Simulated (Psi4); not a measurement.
# CAM-B3LYP/6-311+G(d,p) (sweep point 4) run of SiH4S (SMILES [H][Si]([H])([H])S)

What is the vertical electron affinity of SiH4S at CAM-B3LYP/6-311+G** (sweep point 4)? The job is set up through a Python script.

Program for the calculation: Psi4 1.11.

4 further runs of the same task are left out: 4 set aside as unsound or not needed.

**1. The system as given**

SiH4S: 6 atoms, total charge 0, spin state singlet. SMILES: `[H][Si]([H])([H])S`. Geometry: relaxed at GFN2-xTB.

Bond lengths: Si1–S2 2.147 Å, S2–H3 1.325 Å, Si1–H4 1.452 Å, Si1–H5 1.457 Å, Si1–H6 1.458 Å. Angles: Si1–S2–H3 97.0°, S2–Si1–H4 103.2°, S2–Si1–H5 107.7°, S2–Si1–H6 107.7°, H4–Si1–H5 113.2°, H4–Si1–H6 113.1°, H5–Si1–H6 111.3°.

**2. The energy at CAM-B3LYP/6-311+G(d,p) (sweep point 4)**

Contents of h4ssi.py:

```python
import psi4

psi4.set_memory(1600000000)
psi4.set_num_threads(1)
psi4.set_output_file('run.log', False)

m = psi4.geometry("""
0 1
Si     0.201210    -0.014540    -0.544580
S      0.253720     0.019820     1.601470
H     -1.056810     0.059910     1.795240
H      1.606010    -0.020690    -0.909950
H     -0.503230     1.180600    -0.990160
H     -0.500900    -1.225100    -0.952020
units angstrom
symmetry c1
""")

psi4.set_options({
    'basis': '6-311+G**',
    'reference': 'rks',
    'puream': True,
    'scf_type': 'pk',
    'dft_radial_points': 50,
    'dft_spherical_points': 194,
})

e = psi4.energy('cam-b3lyp', molecule=m)
print(f'total energy {e:.8f} hartree = {e * 27.211386:.5f} eV')
```

Started as:

```sh
$ python h4ssi.py
```

run.log:

```text
[...]
  Running in c1 symmetry.
[...]
  Nuclear repulsion =   89.527504102436609
[...]
  Multiplicity = 1
[...]
  Nalpha       = 17
  Nbeta        = 17
[...]
    Number of basis functions: 84
[...]
   @RKS iter   1:  -690.07224428869483   -3.14758e-01   5.80190e-03 ADIIS/DIIS
[...]
   @RKS iter   7:  -690.13026152477460   -6.52830e-08   7.99491e-07 DIIS
[...]
    Orbital Energies [Eh]
    ---------------------
    Doubly Occupied:
       1A    -88.907804     2A    -66.193235     3A     -7.999655
       4A     -5.963646     5A     -5.960254     6A     -5.954950
       7A     -5.371068     8A     -3.731080     9A     -3.728489
      10A     -3.728295    11A     -0.820024    12A     -0.626575
      13A     -0.486607    14A     -0.442165    15A     -0.431056
      16A     -0.384254    17A     -0.318155
[...]
  @RKS Final Energy:  -690.13026152477460
   => Energetics <=
    Nuclear Repulsion Energy =             89.5275041024366089
    One-Electron Energy =               -1131.9753390145010599
    Two-Electron Energy =                 388.8652919143920030
    DFT Exchange-Correlation Energy =     -36.5477185271021483
    Empirical Dispersion Energy =           0.0000000000000000
    VV10 Nonlocal Energy =                  0.0000000000000000
    Total Energy =                       -690.1302615247747099
[...]
 Multipole Moments:
 ------------------------------------------------------------------------------------
     Multipole            Electronic (a.u.)      Nuclear  (a.u.)        Total (a.u.)
 ------------------------------------------------------------------------------------
 L = 1.  Multiply by 2.5417464519 to convert [e a0] to [Debye]
 Dipole X            :          0.8177998           -1.2039031           -0.3861034
 Dipole Y            :          0.0207136           -0.0178975            0.0028161
 Dipole Z            :          2.4548949           -3.0322731           -0.5773782
 Magnitude           :                                                    0.6945857
[...]
```

The script printed:

```text
total energy -690.13026152 hartree = -18779.40094 eV
```

Run time: 4.5 s. Hardware: 1 thread of Intel Xeon Platinum 8488C (Sapphire Rapids), shared host; peak memory 0.45 GiB.

**3. The doublet anion**

Contents of job.py:

```python
import psi4

psi4.set_memory(1600000000)
psi4.set_num_threads(1)
psi4.core.set_output_file('h4ssi.out', False)

m = psi4.geometry("""
-1 2
Si     0.201210    -0.014540    -0.544580
S      0.253720     0.019820     1.601470
H     -1.056810     0.059910     1.795240
H      1.606010    -0.020690    -0.909950
H     -0.503230     1.180600    -0.990160
H     -0.500900    -1.225100    -0.952020
units angstrom
symmetry c1
""")

psi4.set_options({
    'basis': '6-311+G**',
    'reference': 'uks',
    'puream': True,
    'scf_type': 'pk',
    'dft_radial_points': 50,
    'dft_spherical_points': 194,
    'maxiter': 150,
})

E, wfn = psi4.energy('cam-b3lyp', return_wfn=True)
print(f'cam-b3lyp energy: {E:.10f} Eh')
```

Started as:

```sh
$ python job.py
```

h4ssi.out:

```text
[...]
  Running in c1 symmetry.
[...]
  Nuclear repulsion =   89.527504102436609
[...]
  Multiplicity = 2
[...]
  Nalpha       = 18
  Nbeta        = 17
[...]
    Number of basis functions: 84
[...]
   @UKS iter   1:  -689.91435648805179   -1.56870e-01   7.31084e-03 ADIIS/DIIS
[...]
   @UKS iter  13:  -690.09685463750213   -6.00505e-07   6.97703e-07 DIIS
[...]
   @S^2 Observed:                7.509498581E-01
[...]
    Orbital Energies [Eh]
    ---------------------
    Alpha Occupied:
       1A    -88.741150     2A    -66.028826     3A     -7.834135
       4A     -5.797767     5A     -5.794390     6A     -5.789532
       7A     -5.205905     8A     -3.565677     9A     -3.563680
      10A     -3.563489    11A     -0.657656    12A     -0.465218
      13A     -0.325416    14A     -0.281608    15A     -0.270850
      16A     -0.225482    17A     -0.158595    18A      0.053880
    Alpha Virtual:
      19A      0.140633    20A      0.162625    21A      0.167048
      22A      0.176652    23A      0.198136    24A      0.205699
      25A      0.221447    26A      0.229847    27A      0.237841
[...]
  @UKS Final Energy:  -690.09685463750213
   => Energetics <=
    Nuclear Repulsion Energy =             89.5275041024366089
    One-Electron Energy =               -1137.5048662439726286
    Two-Electron Energy =                 394.4865546749458645
    DFT Exchange-Correlation Energy =     -36.6060471709120421
    Empirical Dispersion Energy =           0.0000000000000000
    VV10 Nonlocal Energy =                  0.0000000000000000
    Total Energy =                       -690.0968546375022470
[...]
 Multipole Moments:
 ------------------------------------------------------------------------------------
     Multipole            Electronic (a.u.)      Nuclear  (a.u.)        Total (a.u.)
 ------------------------------------------------------------------------------------
 L = 1.  Multiply by 2.5417464519 to convert [e a0] to [Debye]
 Dipole X            :          1.6848895           -1.2039031            0.4809863
 Dipole Y            :          0.0072465           -0.0178975           -0.0106510
 Dipole Z            :          2.9567089           -3.0322731           -0.0755642
 Magnitude           :                                                    0.4870023
[...]
```

On the terminal:

```text
cam-b3lyp energy: -690.0968546375 Eh
```

Run time: 7.8 s. Hardware: 1 thread of Intel Xeon Platinum 8488C (Sapphire Rapids), shared host; peak memory 0.46 GiB.

**4. Results**

Level: CAM-B3LYP/6-311+G** (sweep point 4).

| quantity | value |
| --- | --- |
| singlet SiH4S: total energy | -690.13026 Eh |
| singlet SiH4S: dipole moment | 1.77 D |
| singlet SiH4S: HOMO energy | -8.66 eV |
| singlet SiH4S: LUMO energy | 0.35 eV |
| singlet SiH4S: HOMO–LUMO gap | 9.01 eV |
| doublet anion: total energy | -690.09685 Eh |
| doublet anion: HOMO energy (highest over α and β) | 1.47 eV |
| doublet anion: LUMO energy (lowest over α and β) | 3.75 eV |
| doublet anion: ⟨S²⟩ | 0.751 |
| vertical electron affinity (to the doublet anion) | -0.909 eV |

In words: The anion lies 0.91 eV (21.0 kcal/mol) above the neutral: the electron isn't bound at this level, and such a value depends on the basis. The HOMO (doublet anion) lies at positive energy, 1.47 eV; only total energies tell whether the electron is bound.
